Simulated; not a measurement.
Elastic constant C12 (GPa) of 34 elemental solids other than molecular ones, computed with PBE (plane waves, PAW) and with r²SCAN (PAW). The set holds measured phases with no doubt noted on the run or the magnetic state but for the caveats below. 7 more of the class have both values but aren't in it, for one of these reasons: built or high-temperature cells, doubts on the run or the magnetic state, unlike cells, values of zero, layered or molecular crystals. Solids without a value at one level (not run, failed, or a magnetic order lost), or held back for tests, aren't counted.

Every twentieth of the way through the set, in order of the shift (worked out from unrounded values):

| solid | PBE | r²SCAN | shift (%) |
|---|---|---|---|
| hcp Be | 21.2 | 18.6 | -12.2 |
| bcc Cs | 1.85 | 1.67 | -10.0 |
| bcc Rb | 2.63 | 2.44 | -7.2 |
| bcc K | 3.42 | 3.21 | -6.3 |
| bcc Na | 7.22 | 7.10 | -1.7 |
| hcp Zr | 65.0 | 65.1 | +0.2 |
| fcc Ca | 14.9 | 15.5 | +4.3 |
| hcp Cd | 38.4 | 41.3 | +7.6 |
| hcp Ti | 82.7 | 89.1 | +7.7 |
| hcp Os | 220 | 237 | +8.0 |
| diamond-structure Si | 56.7 | 61.6 | +8.5 |
| hcp Ru | 181 | 198 | +9.3 |
| fcc Au | 131 | 144 | +10.3 |
| hcp Tc | 219 | 242 | +10.4 |
| fcc Rh | 179 | 199 | +11.1 |
| fcc Al | 64.6 | 73.3 | +13.4 |
| hcp Sc | 37.7 | 42.9 | +13.6 |
| fcc Pb | 35.7 | 40.9 | +14.8 |
| hcp Y | 25.0 | 29.1 | +16.5 |
| fcc Cu | 123 | 143 | +16.6 |
| hcp Tl | 24.4 | 30.0 | +23 |

The shift from PBE to r²SCAN has a median of +8.6 %, and eight in ten lie between -7.1 % and +16.2 %; r²SCAN is the larger in 26 of 34. Each level is at its own cell, so the shift holds the change of volume too.

The program's runs of these crystals have no spin polarisation. A magnetic state wasn't tried for fcc Pd, hcp Sc, fcc Pt, hcp Ti, hcp Y, fcc Rh with meta-GGA or hybrid levels, which favour moments.

Spin–orbit coupling is left out, also for the solids with elements from indium on (body-centred tetragonal In, fcc Pt, hcp Os, bcc Ba, double-hcp La, hcp Tl, fcc Ir, hcp Re, bcc Cs, fcc Pb and 1 more); its size isn't shown.

Each level is taken at its own relaxed cell. The program's density-functional and Hartree–Fock values are scalar-relativistic unless marked +SOC, with PAW data made under PBE.
